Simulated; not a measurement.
# Competing steps

Reactants: C₂H₄ClF (FCCCl) (brackets give SMILES or just the links). Saddle points were found for several chosen steps; others may exist. Gas-phase electronic energies, without zero-point energy, by CCSD(T) at an estimated basis limit (MP2 extrapolated from triple and quadruple zeta, plus CCSD(T) − MP2 in triple zeta); the program, def2-TZVPP and QZVPP, frozen cores, on PBE0-D4/def2-TZVP structures. Extrapolation: Hartree–Fock as exp(−7.88 √X), correlation as X^−2.97. No counterpoise correction.

**Question.** Rank the steps by the energy of their saddle points, lowest first, and give each saddle's height above the lowest. (To be estimated.)
A. 1,2-elimination from carbon, to C₂H₃Cl (C=CCl) + HF (breaks or loosens C–F, C–H; forms F–H)
B. 1,2-elimination from carbon, to C₂H₃F (C=CF) + HCl (breaks or loosens C–Cl, C–H; forms Cl–H)

**Answer.** By the calculation: A (0.00 kcal/mol), B (2.26 kcal/mol). Heights count from the lowest.

The lowest of these saddles lies at 65.91 kcal/mol relative to the reactant.

**Question.** Does the lowest of these saddles lead to the lowest end structure (the products still in contact)? (Judge from chemistry; the calculation decides.)

**Answer.** Computed: Yes. Relative to the reactant, the ends lie at 9.31 (C₂H₃Cl (C=CCl) + HF); 15.34 (C₂H₃F (C=CF) + HCl) kcal/mol.

T1 diagnostic: at most 0.022.

For scale, one of the runs: CCSD(T)/def2-TZVPP, 191 basis functions, launched by `dft run in.yaml --threads 2 --pin off --events-out ev --progress --plain --max-ram 4352MiB`. The run took 65 s on 2 CPU threads of an Arm Neoverse V2 (shared host), with 2.2 GiB of host memory at its peak.
